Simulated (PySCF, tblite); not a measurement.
# C₄H₈O: protonation, NMR shifts, part 3 of 4

tblite 0.8.0 and PySCF 2.14.0. Atoms count from 0. The steps go on from the part before.

## 19. NMR shifts (C4H9O+, C[O+]=C(C)C): GIAO PBE0/pcSseg-1

What the job is given:

```
{"job": {"kind": "nmr", "xc": "PBE0", "basis": "pcSseg-1", "pop": false}, "charge": 1, "multiplicity": 1}
C     -0.044574     1.388258    -0.381909
C      0.416232     0.004538    -0.177701
C      1.811200    -0.394672    -0.388441
O     -0.372297    -0.912757     0.190725
C     -1.781613    -0.717050     0.444694
H      0.772836     2.045925    -0.696845
H     -0.491542     1.777460     0.549838
H      2.458662     0.223294     0.258632
H      1.968985    -1.461292    -0.192456
H      2.100398    -0.138513    -1.423112
H     -2.159522    -1.701792     0.734930
H     -2.273798    -0.368051    -0.472792
H     -1.909280     0.003649     1.263289
H     -0.845860     1.409096    -1.141624
```

Method: GIAO PBE0/pcSseg-1 NMR shielding, non-relativistic, gas phase.

Standard output:

```text
coarse grid: 11016 points
cycle   1  E = -232.3883498081  dE =  7.642e-01  |g| = 5.145e-01  |ddm| = 3.029e+00
cycle   2  E = -232.3290651767  dE =  5.928e-02  |g| = 7.815e-01  |ddm| = 7.699e-01
cycle   3  E = -232.4399385308  dE = -1.109e-01  |g| = 1.346e-01  |ddm| = 4.612e-01
cycle   4  E = -232.4433006722  dE = -3.362e-03  |g| = 3.618e-02  |ddm| = 1.047e-01
cycle   5  E = -232.4435616818  dE = -2.610e-04  |g| = 6.774e-03  |ddm| = 3.079e-02
cycle   6  E = -232.4435708435  dE = -9.162e-06  |g| = 2.386e-03  |ddm| = 6.749e-03
final grid: 104392 points
cycle   7  E = -232.4838810897  dE = -2.492e-05  |g| = 1.292e-02  |ddm| = 2.436e-02
cycle   8  E = -232.4838341940  dE =  4.690e-05  |g| = 2.093e-02  |ddm| = 1.803e-02
cycle   9  E = -232.4839112797  dE = -7.709e-05  |g| = 2.439e-03  |ddm| = 1.196e-02
cycle  10  E = -232.4839125567  dE = -1.277e-06  |g| = 1.645e-04  |ddm| = 1.569e-03
cycle  11  E = -232.4839125608  dE = -4.064e-09  |g| = 9.699e-05  |ddm| = 2.124e-04
cycle  12  E = -232.4839125631  dE = -2.315e-09  |g| = 1.446e-05  |ddm| = 8.625e-05
cycle  13  E = -232.4839125631  dE = -4.974e-11  |g| = 1.709e-06  |ddm| = 1.378e-05
converged SCF energy = -232.4839125631

GIAO shielding tensors (ppm)
atom      isotropic    diamagn.    paramagn.     s11        s22        s33       span
  0 C      156.626     254.448     -97.822    128.943    163.728    177.207     48.264
  1 C      -70.060     260.330    -330.390   -216.646    -97.442    103.909    320.555
  2 C      147.406     251.231    -103.826    114.430    143.490    184.297     69.868
  3 O      -42.712     400.099    -442.811   -339.030    -93.145    304.039    643.070
  4 C      116.101     249.430    -133.329     82.221     92.073    174.010     91.789
  5 H       27.818      29.335      -1.516     24.010     27.589     31.856      7.846
  6 H       28.539      29.717      -1.177     24.413     27.228     33.976      9.563
  7 H       27.790      27.611       0.179     24.678     26.432     32.261      7.584
  8 H       28.029      28.422      -0.392     23.842     26.731     33.514      9.672
  9 H       27.793      27.382       0.411     24.676     26.453     32.250      7.574
 10 H       25.690      27.498      -1.808     22.533     24.731     29.806      7.273
 11 H       26.867      29.379      -2.512     23.781     25.451     31.370      7.589
 12 H       26.859      29.559      -2.700     23.781     25.431     31.365      7.584
 13 H       28.537      29.459      -0.922     24.417     27.221     33.972      9.556
```

Run time: 7.1 s. Hardware: 1 thread of Arm Neoverse V2, shared host; peak memory 0.69 GiB.

Shifts follow as δ = σ(reference) − σ, with reference shieldings (ppm) from runs at the same level and on the same kind of geometry: 1H TMS 31.27, 13C TMS 184.4, 17O H2O 334.6. The references are single molecules in the gas phase, so shifts against H2O, NH3, PH3, H3PO4 or CFCl3 are not on the usual liquid scales and can be off by tens of ppm. Atoms listed in one row are averaged.

```tsv
atoms	environment	σ (ppm)	δ (ppm)
C1	carbon bonded to 2 C, O	-70.1	254.5
C4	carbon bonded to O, 3 H	116.1	68.3
C2	carbon bonded to C, 3 H	147.4	37.0
C0	carbon bonded to C, 3 H	156.6	27.8
H10, H11, H12	hydrogen on a carbon bonded to O	26.47	4.79
H7, H8, H9	hydrogen on a carbon bonded to C	27.87	3.40
H5, H6, H13	hydrogen on a carbon bonded to C	28.30	2.97
O3	oxygen bonded to 2 C	-42.7	377.3
```

## 20. NMR shifts (C₄H₉O+, C=C(C)[OH+]C): GIAO PBE0/pcSseg-1

What the job is given:

```
{"job": {"kind": "nmr", "xc": "PBE0", "basis": "pcSseg-1", "pop": false}, "charge": 1, "multiplicity": 1}
C     -0.034845     1.361517    -0.374109
C      0.488042     0.163189    -0.180750
C      1.839683    -0.383083    -0.427838
O     -0.384098    -0.902959     0.330647
C     -1.806568    -0.721138     0.619851
H      0.608565     2.134775    -0.797112
H     -1.065708     1.634924    -0.148966
H      2.299176    -0.781420     0.493333
H      1.816565    -1.182162    -1.185589
H      2.489031     0.422384    -0.792824
H     -2.178141    -1.708788     0.913893
H     -2.271647    -0.400131    -0.317809
H     -1.925541     0.019157     1.420776
H      0.079183    -1.469581     0.975491
```

Level: GIAO PBE0/pcSseg-1 NMR shielding, non-relativistic, gas phase.

Standard output:

```text
coarse grid: 11016 points
cycle   1  E = -232.3472051226  dE =  7.457e-01  |g| = 4.155e-01  |ddm| = 3.062e+00
cycle   2  E = -232.3207895469  dE =  2.642e-02  |g| = 5.316e-01  |ddm| = 8.305e-01
cycle   3  E = -232.3882772712  dE = -6.749e-02  |g| = 1.079e-01  |ddm| = 4.458e-01
cycle   4  E = -232.3908160867  dE = -2.539e-03  |g| = 3.396e-02  |ddm| = 9.471e-02
cycle   5  E = -232.3910612091  dE = -2.451e-04  |g| = 7.795e-03  |ddm| = 2.464e-02
cycle   6  E = -232.3910710458  dE = -9.837e-06  |g| = 3.033e-03  |ddm| = 6.280e-03
final grid: 104392 points
cycle   7  E = -232.4323660340  dE = -3.741e-05  |g| = 7.732e-03  |ddm| = 2.612e-02
cycle   8  E = -232.4323612530  dE =  4.781e-06  |g| = 9.552e-03  |ddm| = 9.795e-03
cycle   9  E = -232.4323788782  dE = -1.763e-05  |g| = 1.297e-03  |ddm| = 5.154e-03
cycle  10  E = -232.4323792094  dE = -3.313e-07  |g| = 2.003e-04  |ddm| = 9.221e-04
cycle  11  E = -232.4323792147  dE = -5.244e-09  |g| = 1.333e-04  |ddm| = 2.369e-04
cycle  12  E = -232.4323792190  dE = -4.296e-09  |g| = 2.017e-05  |ddm| = 1.029e-04
cycle  13  E = -232.4323792191  dE = -9.220e-11  |g| = 2.678e-06  |ddm| = 1.737e-05
converged SCF energy = -232.4323792191

GIAO shielding tensors (ppm)
atom      isotropic    diamagn.    paramagn.     s11        s22        s33       span
  0 C       76.309     256.133    -179.824    -24.038     84.239    168.727    192.765
  1 C       18.882     262.519    -243.636    -73.270     52.733     77.184    150.453
  2 C      165.742     246.363     -80.621    151.095    156.868    189.261     38.166
  3 O      241.957     400.962    -159.004    183.294    231.650    310.927    127.633
  4 C      117.578     247.653    -130.075     77.851     93.401    181.482    103.630
  5 H       25.330      29.275      -3.945     23.352     24.065     28.573      5.221
  6 H       25.603      30.962      -5.359     22.938     23.820     30.050      7.113
  7 H       29.152      27.881       1.270     25.112     27.182     35.161     10.049
  8 H       28.621      27.429       1.193     24.541     26.370     34.953     10.412
  9 H       28.397      27.382       1.014     23.949     26.571     34.671     10.722
 10 H       26.313      26.715      -0.402     22.631     24.195     32.113      9.482
 11 H       26.557      28.815      -2.258     23.580     24.069     32.022      8.442
 12 H       26.679      28.857      -2.178     23.599     24.138     32.301      8.701
 13 H       26.370      33.554      -7.184     16.202     25.113     37.795     21.593
```

Wall time 7 s (1 thread of Arm Neoverse V2, shared host); peak memory 0.69 GiB.

Shifts follow as δ = σ(reference) − σ, with reference shieldings (ppm) from runs at the same level and on the same kind of geometry: 1H TMS 31.27, 13C TMS 184.4, 17O H2O 334.6. The references are single molecules in the gas phase, so shifts against H2O, NH3, PH3, H3PO4 or CFCl3 are not on the usual liquid scales and can be off by tens of ppm. Atoms listed in one row are averaged.

```tsv
atoms	environment	σ (ppm)	δ (ppm)
C1	carbon bonded to 2 C, O	18.9	165.5
C0	carbon bonded to C, 2 H	76.3	108.1
C4	carbon bonded to O, 3 H	117.6	66.8
C2	carbon bonded to C, 3 H	165.7	18.7
H5	hydrogen on a carbon bonded to C	25.33	5.94
H6	hydrogen on a carbon bonded to C	25.60	5.66
H13	hydrogen on an oxygen bonded to 2 C	26.37	4.90
H10, H11, H12	hydrogen on a carbon bonded to O	26.52	4.75
H7, H8, H9	hydrogen on a carbon bonded to C	28.72	2.54
O3	oxygen bonded to 2 C, H	242.0	92.6
```

## 21. Spectra of the species

What the job is given:

```
{"job": {"kind": "pa", "geom": {"xc": "PBE0", "basis": "def2-SVP", "d3": "d3bj", "grid": 1}, "hess": 1, "level": {"xc": "wB97X", "basis": "def2-TZVP", "d3": "d3bj"}, "spectra": true}, "charge": 0, "multiplicity": 1}
C     -0.067687     1.360457    -0.331683
C      0.396078     0.114939    -0.140972
C      1.798090    -0.316663    -0.420701
O     -0.329058    -0.925089     0.325691
C     -1.674544    -0.704645     0.637866
H      0.605681     2.126942    -0.714811
H     -1.096418     1.653240    -0.121195
H      2.260601    -0.717074     0.495151
H      1.802602    -1.128439    -1.165227
H      2.405589     0.516182    -0.794937
H     -2.082683    -1.660311     0.991131
H     -2.247077    -0.371314    -0.246264
H     -1.787853     0.053538     1.433374
```

Standard output:

```text
nmr C=C(C)OC +0: GIAO PBE0/pcSseg-1 NMR shielding, non-relativistic, gas phase
nmr C[O+]=C(C)C +1: GIAO PBE0/pcSseg-1 NMR shielding, non-relativistic, gas phase
nmr C=C(C)[OH+]C +1: GIAO PBE0/pcSseg-1 NMR shielding, non-relativistic, gas phase
```

It took 21 s on 1 thread of Arm Neoverse V2, shared host; peak memory 0.69 GiB.

This step only lists the spectra that were run on the species above.

## 22. Single point (C₄H₈O): TPSS/def2-TZVP

Geometry: PBE0-D3(BJ)/def2-SVP.

Settings changed since step 21:

```diff
@@ -1,2 +1,2 @@
-{"job": {"kind": "pa", "geom": {"xc": "PBE0", "basis": "def2-SVP", "d3": "d3bj", "grid": 1}, "hess": 1, "level": {"xc": "wB97X", "basis": "def2-TZVP", "d3": "d3bj"}, "spectra": true}, "charge": 0, "multiplicity": 1}
+{"job": {"kind": "sp", "xc": "TPSS", "basis": "def2-TZVP", "grid": 4}, "charge": 0, "multiplicity": 1}
 C     -0.067687     1.360457    -0.331683
```

Standard output:

```text
coarse grid: 45680 points
cycle   1  E = -232.4645483648  dE =  3.607e-01  |g| = 6.836e-01  |ddm| = 2.530e+00
cycle   2  E = -232.3071159400  dE =  1.574e-01  |g| = 1.116e+00  |ddm| = 1.728e+00
cycle   3  E = -232.5536159767  dE = -2.465e-01  |g| = 2.189e-01  |ddm| = 1.331e+00
cycle   4  E = -232.5620580652  dE = -8.442e-03  |g| = 7.676e-02  |ddm| = 1.782e-01
cycle   5  E = -232.5630692845  dE = -1.011e-03  |g| = 4.177e-02  |ddm| = 8.015e-02
cycle   6  E = -232.5635326164  dE = -4.633e-04  |g| = 7.495e-03  |ddm| = 3.571e-02
cycle   7  E = -232.5635462991  dE = -1.368e-05  |g| = 1.621e-03  |ddm| = 5.950e-03
cycle   8  E = -232.5635469195  dE = -6.204e-07  |g| = 4.573e-04  |ddm| = 1.409e-03
final grid: 268360 points
cycle   9  E = -232.5636042499  dE = -5.966e-08  |g| = 7.189e-04  |ddm| = 4.939e-03
cycle  10  E = -232.5636041116  dE =  1.383e-07  |g| = 1.058e-03  |ddm| = 1.080e-03
cycle  11  E = -232.5636043666  dE = -2.550e-07  |g| = 8.714e-05  |ddm| = 6.503e-04
cycle  12  E = -232.5636043683  dE = -1.680e-09  |g| = 2.825e-05  |ddm| = 8.496e-05
converged SCF energy = -232.5636043683
```

Wall time 28 s (1 thread of Arm Neoverse V2, shared host); peak memory 0.58 GiB.

## 23. Single point (C4H9O+, C[O+]=C(C)C): TPSS/def2-TZVP

Geometry: PBE0-D3(BJ)/def2-SVP.

What the job is given:

```
{"job": {"kind": "sp", "xc": "TPSS", "basis": "def2-TZVP", "grid": 4}, "charge": 1, "multiplicity": 1}
C     -0.044574     1.388258    -0.381909
C      0.416232     0.004538    -0.177701
C      1.811200    -0.394672    -0.388441
O     -0.372297    -0.912757     0.190725
C     -1.781613    -0.717050     0.444694
H      0.772836     2.045925    -0.696845
H     -0.491542     1.777460     0.549838
H      2.458662     0.223294     0.258632
H      1.968985    -1.461292    -0.192456
H      2.100398    -0.138513    -1.423112
H     -2.159522    -1.701792     0.734930
H     -2.273798    -0.368051    -0.472792
H     -1.909280     0.003649     1.263289
H     -0.845860     1.409096    -1.141624
```

Standard output:

```text
coarse grid: 48152 points
cycle   1  E = -232.8450042180  dE =  5.816e-01  |g| = 6.212e-01  |ddm| = 2.546e+00
cycle   2  E = -232.6304139932  dE =  2.146e-01  |g| = 1.227e+00  |ddm| = 9.384e-01
cycle   3  E = -232.9024332822  dE = -2.720e-01  |g| = 2.893e-01  |ddm| = 7.433e-01
cycle   4  E = -232.9198811873  dE = -1.745e-02  |g| = 6.284e-02  |ddm| = 1.961e-01
cycle   5  E = -232.9205871744  dE = -7.060e-04  |g| = 2.140e-02  |ddm| = 4.861e-02
cycle   6  E = -232.9206869426  dE = -9.977e-05  |g| = 6.989e-03  |ddm| = 2.031e-02
cycle   7  E = -232.9206985921  dE = -1.165e-05  |g| = 1.032e-03  |ddm| = 4.937e-03
cycle   8  E = -232.9206988375  dE = -2.453e-07  |g| = 3.671e-04  |ddm| = 9.961e-04
final grid: 284064 points
cycle   9  E = -232.9207667430  dE = -1.657e-07  |g| = 5.867e-04  |ddm| = 5.212e-03
cycle  10  E = -232.9207666761  dE =  6.699e-08  |g| = 7.783e-04  |ddm| = 8.601e-04
cycle  11  E = -232.9207668282  dE = -1.522e-07  |g| = 6.614e-05  |ddm| = 4.987e-04
cycle  12  E = -232.9207668290  dE = -8.133e-10  |g| = 3.088e-05  |ddm| = 4.948e-05
converged SCF energy = -232.9207668290
```

It took 31 s on 1 thread of Arm Neoverse V2, shared host; peak memory 0.58 GiB.

## 24. Single point (C₄H₉O+, C=C(C)[OH+]C): TPSS/def2-TZVP

Geometry: PBE0-D3(BJ)/def2-SVP.

What the job is given:

```
{"job": {"kind": "sp", "xc": "TPSS", "basis": "def2-TZVP", "grid": 4}, "charge": 1, "multiplicity": 1}
C     -0.034845     1.361517    -0.374109
C      0.488042     0.163189    -0.180750
C      1.839683    -0.383083    -0.427838
O     -0.384098    -0.902959     0.330647
C     -1.806568    -0.721138     0.619851
H      0.608565     2.134775    -0.797112
H     -1.065708     1.634924    -0.148966
H      2.299176    -0.781420     0.493333
H      1.816565    -1.182162    -1.185589
H      2.489031     0.422384    -0.792824
H     -2.178141    -1.708788     0.913893
H     -2.271647    -0.400131    -0.317809
H     -1.925541     0.019157     1.420776
H      0.079183    -1.469581     0.975491
```

Standard output:

```text
coarse grid: 48152 points
cycle   1  E = -232.8053365599  dE =  5.758e-01  |g| = 5.404e-01  |ddm| = 2.549e+00
cycle   2  E = -232.7100140995  dE =  9.532e-02  |g| = 7.910e-01  |ddm| = 1.059e+00
cycle   3  E = -232.8568517889  dE = -1.468e-01  |g| = 2.312e-01  |ddm| = 6.765e-01
cycle   4  E = -232.8700134593  dE = -1.316e-02  |g| = 6.300e-02  |ddm| = 1.782e-01
cycle   5  E = -232.8708377775  dE = -8.243e-04  |g| = 2.461e-02  |ddm| = 4.684e-02
cycle   6  E = -232.8709442159  dE = -1.064e-04  |g| = 7.061e-03  |ddm| = 1.443e-02
cycle   7  E = -232.8709545378  dE = -1.032e-05  |g| = 9.325e-04  |ddm| = 4.567e-03
cycle   8  E = -232.8709547075  dE = -1.698e-07  |g| = 3.712e-04  |ddm| = 9.679e-04
final grid: 284064 points
cycle   9  E = -232.8710170326  dE = -1.049e-07  |g| = 5.218e-04  |ddm| = 4.574e-03
cycle  10  E = -232.8710169791  dE =  5.353e-08  |g| = 7.088e-04  |ddm| = 8.722e-04
cycle  11  E = -232.8710170963  dE = -1.172e-07  |g| = 8.622e-05  |ddm| = 5.115e-04
cycle  12  E = -232.8710170976  dE = -1.306e-09  |g| = 1.288e-05  |ddm| = 4.539e-05
converged SCF energy = -232.8710170976
```

It took 31 s on 1 thread of Arm Neoverse V2, shared host; peak memory 0.58 GiB.

## 25. Protonation: TPSS/def2-TZVP

This step combines the energies above: geometries from PBE0-D3(BJ)/def2-SVP, zero-point and thermal terms from PBE0-D3(BJ)/def2-SVP.

What the job is given:

```
{"job": {"kind": "pa", "geom": {"xc": "PBE0", "basis": "def2-SVP", "d3": "d3bj", "grid": 1}, "hess": 1, "level": {"xc": "TPSS", "basis": "def2-TZVP", "grid": 4}}, "charge": 0, "multiplicity": 1}
C     -0.067687     1.360457    -0.331683
C      0.396078     0.114939    -0.140972
C      1.798090    -0.316663    -0.420701
O     -0.329058    -0.925089     0.325691
C     -1.674544    -0.704645     0.637866
H      0.605681     2.126942    -0.714811
H     -1.096418     1.653240    -0.121195
H      2.260601    -0.717074     0.495151
H      1.802602    -1.128439    -1.165227
H      2.405589     0.516182    -0.794937
H     -2.082683    -1.660311     0.991131
H     -2.247077    -0.371314    -0.246264
H     -1.787853     0.053538     1.433374
```

Output (the driver's rows laid out field by field):

```text
protonation site by site, TPSS/def2-TZVP // PBE0-D3(BJ)/def2-SVP

row 1
  formula                 C4H9O
  charge                  1
  multiplicity            1
  smiles                  C[O+]=C(C)C
  kept                    yes
  pieces                  1
  point_group             Cs
  atom                    0
  element                 C
  electronic              937.73
  enthalpy                913.21
  free_energy             886.56
  share_gas               1.0

row 2
  formula                 C4H9O
  charge                  1
  multiplicity            1
  smiles                  C=C(C)[OH+]C
  kept                    yes
  pieces                  1
  point_group             C1
  atom                    3
  element                 O
  electronic              807.11
  enthalpy                780.76
  free_energy             751.59
  share_gas               2.261e-24
```

It took 91 s on 1 thread of Arm Neoverse V2, shared host; peak memory 0.58 GiB.

Energy given off on adding a proton (kJ/mol, gas phase, 298 K for the thermal columns):

```tsv
site	product	electronic	enthalpy	free energy
C0	C[O+]=C(C)C	937.7	913.2	886.6
O3	C=C(C)[OH+]C	807.1	780.8	751.6
```

## 26. Single point (C4H8O): wB97X-D3(BJ)/def2-SVP

Geometry: PBE0-D3(BJ)/def2-SVP.

Settings changed since step 25:

```diff
@@ -1,2 +1,2 @@
-{"job": {"kind": "pa", "geom": {"xc": "PBE0", "basis": "def2-SVP", "d3": "d3bj", "grid": 1}, "hess": 1, "level": {"xc": "TPSS", "basis": "def2-TZVP", "grid": 4}}, "charge": 0, "multiplicity": 1}
+{"job": {"kind": "sp", "xc": "wB97X", "basis": "def2-SVP", "d3": "d3bj", "grid": 2}, "charge": 0, "multiplicity": 1}
 C     -0.067687     1.360457    -0.331683
```

Standard output:

```text
coarse grid: 10392 points
cycle   1  E = -232.2739218735  dE =  6.592e-01  |g| = 4.931e-01  |ddm| = 3.453e+00
cycle   2  E = -232.2903400544  dE = -1.642e-02  |g| = 4.501e-01  |ddm| = 6.700e-01
cycle   3  E = -232.3257906165  dE = -3.545e-02  |g| = 5.177e-02  |ddm| = 3.249e-01
cycle   4  E = -232.3262759572  dE = -4.853e-04  |g| = 2.283e-02  |ddm| = 5.777e-02
cycle   5  E = -232.3264027132  dE = -1.268e-04  |g| = 6.269e-03  |ddm| = 2.781e-02
cycle   6  E = -232.3264120794  dE = -9.366e-06  |g| = 1.403e-03  |ddm| = 7.065e-03
final grid: 99016 points
cycle   7  E = -232.3642999926  dE = -1.814e-05  |g| = 5.838e-03  |ddm| = 1.858e-02
cycle   8  E = -232.3642989774  dE =  1.015e-06  |g| = 6.496e-03  |ddm| = 8.414e-03
cycle   9  E = -232.3643064560  dE = -7.479e-06  |g| = 3.001e-04  |ddm| = 4.393e-03
cycle  10  E = -232.3643064769  dE = -2.093e-08  |g| = 1.383e-04  |ddm| = 4.454e-04
cycle  11  E = -232.3643064821  dE = -5.228e-09  |g| = 2.461e-05  |ddm| = 1.801e-04
converged SCF energy = -232.3643064821
```

Wall time 2.6 s (1 thread of Arm Neoverse V2, shared host); peak memory 0.58 GiB.

## 27. Single point (C₄H₉O+, C[O+]=C(C)C): wB97X-D3(BJ)/def2-SVP

Geometry: PBE0-D3(BJ)/def2-SVP.

What the job is given:

```
{"job": {"kind": "sp", "xc": "wB97X", "basis": "def2-SVP", "d3": "d3bj", "grid": 2}, "charge": 1, "multiplicity": 1}
C     -0.044574     1.388258    -0.381909
C      0.416232     0.004538    -0.177701
C      1.811200    -0.394672    -0.388441
O     -0.372297    -0.912757     0.190725
C     -1.781613    -0.717050     0.444694
H      0.772836     2.045925    -0.696845
H     -0.491542     1.777460     0.549838
H      2.458662     0.223294     0.258632
H      1.968985    -1.461292    -0.192456
H      2.100398    -0.138513    -1.423112
H     -2.159522    -1.701792     0.734930
H     -2.273798    -0.368051    -0.472792
H     -1.909280     0.003649     1.263289
H     -0.845860     1.409096    -1.141624
```

Standard output:

```text
coarse grid: 11016 points
cycle   1  E = -232.6042123913  dE =  9.842e-01  |g| = 5.689e-01  |ddm| = 3.481e+00
cycle   2  E = -232.6267253398  dE = -2.251e-02  |g| = 5.571e-01  |ddm| = 9.178e-01
cycle   3  E = -232.6835333048  dE = -5.681e-02  |g| = 9.014e-02  |ddm| = 4.207e-01
cycle   4  E = -232.6850735698  dE = -1.540e-03  |g| = 2.887e-02  |ddm| = 8.832e-02
cycle   5  E = -232.6852685282  dE = -1.950e-04  |g| = 4.596e-03  |ddm| = 4.552e-02
cycle   6  E = -232.6852756054  dE = -7.077e-06  |g| = 1.816e-03  |ddm| = 8.390e-03
final grid: 104392 points
cycle   7  E = -232.7225450414  dE = -1.934e-05  |g| = 6.970e-03  |ddm| = 1.812e-02
cycle   8  E = -232.7225426716  dE =  2.370e-06  |g| = 8.204e-03  |ddm| = 9.735e-03
cycle   9  E = -232.7225544195  dE = -1.175e-05  |g| = 5.253e-04  |ddm| = 5.155e-03
cycle  10  E = -232.7225544825  dE = -6.300e-08  |g| = 1.579e-04  |ddm| = 5.279e-04
cycle  11  E = -232.7225544901  dE = -7.580e-09  |g| = 3.257e-05  |ddm| = 2.025e-04
converged SCF energy = -232.7225544901
```

Wall time 3 s (1 thread of Arm Neoverse V2, shared host); peak memory 0.58 GiB.

## 28. Single point (C4H9O+, C=C(C)[OH+]C): wB97X-D3(BJ)/def2-SVP

Geometry: PBE0-D3(BJ)/def2-SVP.

What the job is given:

```
{"job": {"kind": "sp", "xc": "wB97X", "basis": "def2-SVP", "d3": "d3bj", "grid": 2}, "charge": 1, "multiplicity": 1}
C     -0.034845     1.361517    -0.374109
C      0.488042     0.163189    -0.180750
C      1.839683    -0.383083    -0.427838
O     -0.384098    -0.902959     0.330647
C     -1.806568    -0.721138     0.619851
H      0.608565     2.134775    -0.797112
H     -1.065708     1.634924    -0.148966
H      2.299176    -0.781420     0.493333
H      1.816565    -1.182162    -1.185589
H      2.489031     0.422384    -0.792824
H     -2.178141    -1.708788     0.913893
H     -2.271647    -0.400131    -0.317809
H     -1.925541     0.019157     1.420776
H      0.079183    -1.469581     0.975491
```

Standard output:

```text
coarse grid: 11016 points
cycle   1  E = -232.5756839030  dE =  9.331e-01  |g| = 4.314e-01  |ddm| = 3.485e+00
cycle   2  E = -232.6090233773  dE = -3.334e-02  |g| = 3.301e-01  |ddm| = 8.349e-01
cycle   3  E = -232.6337900251  dE = -2.477e-02  |g| = 5.934e-02  |ddm| = 3.123e-01
cycle   4  E = -232.6347219020  dE = -9.319e-04  |g| = 2.392e-02  |ddm| = 8.141e-02
cycle   5  E = -232.6348585355  dE = -1.366e-04  |g| = 5.681e-03  |ddm| = 2.686e-02
cycle   6  E = -232.6348672939  dE = -8.758e-06  |g| = 2.491e-03  |ddm| = 7.774e-03
final grid: 104392 points
cycle   7  E = -232.6728199709  dE = -2.295e-05  |g| = 4.000e-03  |ddm| = 1.698e-02
cycle   8  E = -232.6728209199  dE = -9.490e-07  |g| = 3.781e-03  |ddm| = 5.270e-03
cycle   9  E = -232.6728234652  dE = -2.545e-06  |g| = 3.604e-04  |ddm| = 2.256e-03
cycle  10  E = -232.6728234958  dE = -3.057e-08  |g| = 1.392e-04  |ddm| = 4.650e-04
cycle  11  E = -232.6728235021  dE = -6.273e-09  |g| = 3.919e-05  |ddm| = 1.959e-04
converged SCF energy = -232.6728235021
```

It took 2.9 s on 1 thread of Arm Neoverse V2, shared host; peak memory 0.58 GiB.

(Part 3 of 4 ends here.)
